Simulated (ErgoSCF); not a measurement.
**B3LYP/6-31G(d) (spherical functions) run of C2H4N2O2 (oxamide)**

Aim: the vertical singlet–triplet gap of C2H4N2O2 (oxamide) at B3LYP/6-31G* (spherical functions), from 2 runs. 

Program for the calculation: ErgoSCF 3.8.

2 further runs of the same task are left out: 2 set aside as unsound or not needed. Runs told in other sessions of the task aren't counted.

## 1. The structure to begin with

The species is C2H4N2O2 (10 atoms), meant as a singlet with charge 0. SMILES: `NC(=O)C(N)=O`. Geometry: relaxed at PBE0-D4/def2-TZVP. This is one conformer, not always the lowest.

Bond lengths: N1–C2 1.336 Å, C2–O3 1.215 Å, C2–C4 1.541 Å, C4–N5 1.336 Å, C4–O6 1.215 Å, N1–H7 1.004 Å, N1–H8 1.007 Å, N5–H9 1.004 Å, N5–H10 1.007 Å. Some angles: N1–C2–O3 126.7°, N1–C2–C4 111.6°, O3–C2–C4 121.7°, C2–C4–N5 111.6°, C2–C4–O6 121.7°, N5–C4–O6 126.7°, C2–N1–H7 120.3°, C2–N1–H8 118.0°, C4–N5–H9 120.3°, C4–N5–H10 118.0°.

## 2. The energy at B3LYP/6-31G(d) (spherical functions)

Input file geom.xyz:

```xyz
10
C2H4N2O2
N     -0.153070    -1.753170    -0.204930
C      0.489860    -0.586440    -0.099470
O      1.691220    -0.413040    -0.146960
C     -0.489870     0.586440     0.099420
N      0.153080     1.753140     0.205140
O     -1.691240     0.413070     0.146690
H      0.360830    -2.605300    -0.338200
H     -1.158670    -1.745250    -0.146670
H     -0.360840     2.605290     0.338200
H      1.158680     1.745240     0.146770
```

Input file ergo.in:

```
set_nthreads(1)
molecule "geom.xyz"
XC.angint = 41
scf.max_number_of_iterations = 120
scf.use_diagonalization = 1
XC.sparse_mode = 0
XC.radint = 1e-11
tmpdir = "."
scf.output_mulliken_pop = 1
basis = "6-31G*"
scf.convergence_threshold = 1e-06
run "B3LYP-G"
```

The basis set 6-31G* is read from a file made from the Basis Set Exchange's data (not shown).

Started as:

```console
$ ergo ergo.in
```

Output:

```text
[...]
INDF Weighted mixed functional:
[...]
INSC Energy   1 =       -157.83980080094
[...]
INDE E_LUMO =         -0.02923078430
[...]
INSC Energy  20 =       -338.59418456633  ( diff     -0.000000047231424 )
[...]
RESC CONVERGED after  20 iterations.
RESC FINAL ENERGY:       -338.59418456633
[...]
INSC SCF: dipole_moment_x [atomic units] =      -0.00000778
INSC SCF: dipole_moment_y [atomic units] =      -0.00000588
INSC SCF: dipole_moment_z [atomic units] =      -0.00001577
[...]
```

Run time: 2 min. Hardware: 1 thread of Arm Neoverse N1, shared host; peak memory 0.26 GiB.

## 3. The triplet at the same level

Input file ergo.in:

```
# C2H4N2O2, B3LYP-G
set_nthreads(1)
molecule_inline
N  -0.28926038 -3.31301115 -0.38726157
C  0.92570124 -1.10821099 -0.18797106
O  3.19594262 -0.78053248 -0.27771415
C  -0.92572014 1.10821099 0.18787657
N  0.28927928 3.31295446 0.38765842
O  -3.19598041 0.78058917 0.27720393
H  0.68186988 -4.92330347 -0.63910538
H  -2.18956897 -3.29804452 -0.27716613
H  -0.68188877 4.92328458 0.63910538
H  2.18958787 3.29802562 0.27735510
EOF
scf.max_number_of_iterations = 120
XC.sparse_mode = 0
scf.use_diagonalization = 1
scf.convergence_threshold = 1e-06
tmpdir = "."
spin_polarization = 2
basis = "6-31G*"
scf.output_mulliken_pop = 1
XC.radint = 1e-11
XC.angint = 41
run "B3LYP-G"
```

The basis set 6-31G* is read from a file made from the Basis Set Exchange's data (not shown).

Started as:

```console
$ ergo ergo.in
```

Output:

```text
[...]
INDF Weighted mixed functional:
[...]
INSC Energy   1 =       -157.85066511485
[...]
INDE E_LUMO =         -0.17341398034
[...]
INSC Energy  35 =       -338.45318983846  ( diff     -0.000000000215550 )
[...]
RESC CONVERGED after  35 iterations.
RESC FINAL ENERGY:       -338.45318983846
RESC FINAL <S2> =          2.00833433597
[...]
INSC SCF: dipole_moment_x [atomic units] =      -0.00000026
INSC SCF: dipole_moment_y [atomic units] =      -0.00000004
INSC SCF: dipole_moment_z [atomic units] =      -0.00007792
[...]
```

Wall time 5.8 min (1 thread of Arm Neoverse N1, shared host); peak memory 0.47 GiB.

## 4. Results

Level: B3LYP/6-31G* (spherical functions).

```
                                        quantity          value
                           singlet: total energy  -338.59418 Eh
                          singlet: dipole moment         0.00 D
                           triplet: total energy  -338.45319 Eh
                          triplet: dipole moment         0.00 D
                                   triplet: ⟨S²⟩          2.008
vertical energy of the triplet above the singlet       3.837 eV
```

**Reading.** At this shape the triplet lies 3.84 eV (88 kcal/mol) above the singlet. Mulliken charges (singlet) run from -0.73 on N5 to +0.48 on C2.
